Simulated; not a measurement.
Mulliken charges of C2H4F3N (`CNC(F)(F)F`) from ωB97M-V/def2-TZVPP (PBE0-D4/def2-TZVP geometry).

```csv
atom,x (Å),y (Å),z (Å),charge (e)
C1,-0.010,-1.109,0.590,-0.257
N2,0.463,-0.208,-0.447,-0.225
C3,-0.182,1.021,-0.535,0.505
F4,-1.472,0.869,-0.846,-0.171
F5,0.401,1.774,-1.470,-0.170
F6,-0.166,1.754,0.609,-0.187
H7,0.127,-0.719,1.605,0.130
H8,0.528,-2.052,0.497,0.121
H9,-1.069,-1.314,0.433,0.135
H10,1.463,-0.068,-0.433,0.119
```

Q: By hand: the dipole of these point charges (1 e Å = 4.8032 D).

A: Σ q r = (0.131, -0.458, 0.235) e Å, of length 0.531 e Å = 2.55 D.

Q: How does the dipole of the full density compare? (An estimate is asked.)

A: Computed: (0.284, -0.406, 0.237) e Å, 2.64 D; the point charges give 0.97 times that, at 17° from its direction.

Point charges leave out the atoms' own dipoles, such as those of lone pairs, and Mulliken's split depends on the basis, so the close match here is no proof of good charges.

Wall-clock times of runs on this molecule (10 atoms): PBE0-D4/def2-TZVPP single point, 4.1 s; PBE0-D4/def2-TZVP vibrational analysis, 2.9 min. They ran on 4 threads of Intel Xeon Platinum 8259CL. The hosts were shared with other jobs. The program was a development build.
